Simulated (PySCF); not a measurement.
HLi, charge +1, doublet, at the geometry of the source list (a state made from the parent by changing its charge; the spin is typed, not shown lowest). Base run: PBE0/6-311G** (PySCF).

Here is a job for PySCF.
```python
from pyscf import gto, scf, dft

mol = gto.M(
    atom='''
Li    0.38270000    0.11610000   -0.55960000
H    -0.38270000   -0.11610000    0.55960000
''',
    basis='6-311g**',
    charge=1,
    spin=1,
    verbose=4,
)

mf = dft.UKS(mol)
mf.xc = 'pbe0'
mf.kernel()
```

Variants of this job, named by their change:

| change | basis functions | E (Eh) | HOMO (eV) |
|---|---|---|---|
| base | 24 | -7.73775 | -18.46 |
| basis = jorge-DZP-DKH; relativity = spin-free X2C | 20 | -7.73413 | -18.36 |
| basis = x2c-TZVPall; relativity = none | 20 | -7.73830 | -18.44 |
| basis = jorge-DZP-DKH; relativity = spin-free X2C; nucleus = Gaussian (with nucmod='G') | 20 | -7.73413 | -18.36 |
| basis = x2c-TZVPall; relativity = spin-free X2C | 20 | -7.73903 | -18.44 |
| basis = ANO-RCC-VDZP; relativity = spin-free X2C; nucleus = Gaussian (with nucmod='G') | 19 | -7.73436 | -18.29 |
| basis = ANO-RCC-VDZP; relativity = none | 19 | -7.73365 | -18.29 |
| basis = jorge-DZP-DKH; relativity = none | 20 | -7.73346 | -18.36 |
| basis = ANO-RCC-VDZP; relativity = spin-free X2C | 19 | -7.73436 | -18.29 |
| basis = x2c-TZVPall; relativity = spin-free X2C; nucleus = Gaussian (with nucmod='G') | 20 | -7.73903 | -18.44 |

Total energies compare only within one method and basis.

Open shells are given as the SCF converged; they aren't shown to be the lowest states, and a large step between rows can be another state.

Basis sets contracted for a relativistic Hamiltonian are a mismatch without it, so the rows without relativity aren't non-relativistic limits. No row has spin-orbit coupling; sets with core potentials leave out the core electrons.
